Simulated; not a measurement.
A run for the program: R-CCSD(T)/aug-cc-pVDZ on C2H4O2 (a complex), monomers drawn apart or pushed together.

Input:
```yaml
crystal:
  periodic: [false, false, false]
  atoms:
    - {symbol: C, position_ang: [0.43440576, -0.15437601, -0.13975507]}
    - {symbol: O, position_ang: [-0.14454213, 0.89753345, -0.22196946]}
    - {symbol: H, position_ang: [-0.10029360, -1.12086560, -0.13961675]}
    - {symbol: H, position_ang: [1.53564523, -0.21590842, -0.08094594]}
    - {symbol: C, position_ang: [-0.02674797, 0.36901616, 4.99527890]}
    - {symbol: O, position_ang: [0.53991183, -0.63760243, 4.66095573]}
    - {symbol: H, position_ang: [-0.19077446, 0.60839387, 6.06161164]}
    - {symbol: H, position_ang: [-0.40487953, 1.09285584, 4.25177723]}
basis:
  gaussian:
    orbitals: aug-cc-pVDZ
magnetization: {spin_polarized: false}
correlation: {method: ccsd_t, electrons: outside_noble_gas}
scf: {lower_state_search: off}
```

The log:

```
WARN dft: RAYON_NUM_THREADS=2 ignored (pool sized by the plan → 2); use --threads N
Functional definition: HF
these checks for a lower state are left out or cut short: stability, starts, cluster_reference, orbital_swaps, neighbouring_geometries, increment
integrals: 0.26 GiB planned
1250 factors; integrals over basis functions are off by at most 7.4e-4 eV
mean field: 0.33 GiB planned
mean field evaluation 1: about -6194.0532 eV, gradient 4.4e1 eV
mean field evaluation 2: about -6194.0555 eV, gradient 4.4e1 eV
mean field evaluation 4: about -6197.9493 eV, gradient 3.2e0 eV
mean field evaluation 8: about -6197.9999 eV, gradient 1.6e-1 eV
mean field -6197.99998843 eV, -227.7722984195 hartree, gradient 1.5e-6 eV, S^2 0.000000; 0 other end points of the search recorded, 0 dependent functions left out
4 core orbitals not correlated
reference -6197.99998843 eV, -227.7722984195 hartree; 12, 12 occupied and 112, 112 virtual orbitals, 1250 factors
second order -18.10501317 eV of doubles, -0.00000000 eV of singles
coupled cluster: 0.78 GiB planned
cycle   1  -18.16920985 eV  change   -6.4e-2 eV  update   1.2e-1
cycle   2  -18.72660589 eV  change   -5.6e-1 eV  update   3.7e-2
cycle   3  -18.90091000 eV  change   -1.7e-1 eV  update   2.0e-2
cycle   4  -18.88680375 eV  change    1.4e-2 eV  update   4.9e-3
cycle   5  -18.88717149 eV  change   -3.7e-4 eV  update   2.0e-3
cycle   6  -18.88864809 eV  change   -1.5e-3 eV  update   6.6e-4
cycle   7  -18.88833239 eV  change    3.2e-4 eV  update   2.3e-4
cycle   8  -18.88824351 eV  change    8.9e-5 eV  update   7.1e-5
cycle   9  -18.88826408 eV  change   -2.1e-5 eV  update   2.9e-5
perturbative correction -0.64955273 eV, -0.0238706225 hartree
Total energy: -6217.53780524 eV, -228.4902999440 hartree
Checks for a lower state left out: stability, starts, cluster_reference, orbital_swaps, neighbouring_geometries, increment
```

Self-consistency was reached.

Cost: very roughly 21 core-seconds.
